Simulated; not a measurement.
C$_{3}$H$_{10}$N, charge +1, quintet, at a GFN2-xTB geometry of the parent state (a higher spin typed on purpose: for a closed-shell molecule this is an excited state); PBE0/3-21G run with an electronic-structure code.

Here is a job for the program.
Input:
```yaml
crystal:
  periodic: [false, false, false]
  atoms:
    - {symbol: N, position_ang: [-0.00145735, -0.00078979, 0.34907080]}
    - {symbol: C, position_ang: [-0.00683148, 1.40360564, -0.09889597]}
    - {symbol: C, position_ang: [1.21940542, -0.69518278, -0.09852509]}
    - {symbol: C, position_ang: [-1.21129590, -0.70773025, -0.10870151]}
    - {symbol: H, position_ang: [-0.00247043, 1.44135056, -1.18709760]}
    - {symbol: H, position_ang: [0.87339726, 1.92496286, 0.27271406]}
    - {symbol: H, position_ang: [-0.89547623, 1.91583180, 0.26530846]}
    - {symbol: H, position_ang: [1.25459564, -0.71020410, -1.18671739]}
    - {symbol: H, position_ang: [1.22922597, -1.72074149, 0.26595109]}
    - {symbol: H, position_ang: [2.10574056, -0.18427709, 0.27308679]}
    - {symbol: H, position_ang: [-1.23721663, -0.72306702, -1.19714967]}
    - {symbol: H, position_ang: [-2.10593863, -0.20601809, 0.25545409]}
    - {symbol: H, position_ang: [-1.21357974, -1.73335144, 0.25572399]}
    - {symbol: H, position_ang: [-0.00574458, -0.00311317, 1.37596602]}
basis:
  gaussian:
    orbitals: 3-21G.json
hamiltonian:
  xc: pbe0
total_charge: 1
magnetization: {spin_polarized: false, initial_magnetization: 4}
```
The basis file holds 3-21G in the JSON format of the Basis Set Exchange.

Task: What does the program print? Leave out banner, timings and long lists.

Result: 
```
Functional definition: PBE0
714 factors; integrals over basis functions are off by at most 9.8e-4 eV
mean field evaluation 1: about -4691.0485 eV, gradient 6.4e1 eV
mean field evaluation 2: about -4691.2422 eV, gradient 6.4e1 eV
mean field evaluation 4: about -4690.3501 eV, gradient 5.1e1 eV
mean field evaluation 8: about -4702.2936 eV, gradient 1.0e1 eV
mean field evaluation 16: about -4702.9121 eV, gradient 3.3e-1 eV
mean field evaluation 32: about -4702.9238 eV, gradient 2.3e-2 eV
mean field evaluation 64: about -4702.3700 eV, gradient 3.0e-3 eV
mean field evaluation 96: about -4702.4370 eV, gradient 2.5e-3 eV
mean field evaluation 128: about -4702.4380 eV, gradient 1.7e-1 eV
mean field evaluation 160: about -4702.9058 eV, gradient 2.2e-1 eV
mean field evaluation 192: about -4702.9094 eV, gradient 2.2e-1 eV
mean field evaluation 224: about -4702.9089 eV, gradient 1.1e-1 eV
mean field evaluation 256: about -4702.9238 eV, gradient 1.0e-1 eV
mean field evaluation 288: about -4702.8421 eV, gradient 1.0e0 eV
mean field evaluation 320: about -4696.8329 eV, gradient 4.1e1 eV
mean field evaluation 352: about -4702.8429 eV, gradient 1.5e0 eV
mean field evaluation 384: about -4702.9224 eV, gradient 4.3e-1 eV
mean field evaluation 416: about -4702.9088 eV, gradient 2.6e-2 eV
mean field -4702.92387273 eV, -172.8292645664 hartree, gradient 2.7e-6 eV, S^2 6.000000; 27 other end points of the search recorded, 0 dependent functions left out
reference -4702.92389377 eV, -172.8292653398 hartree; 19, 15 occupied and 37, 41 virtual orbitals, 714 factors
Total energy: -4702.92389377 eV, -172.8292653398 hartree
```
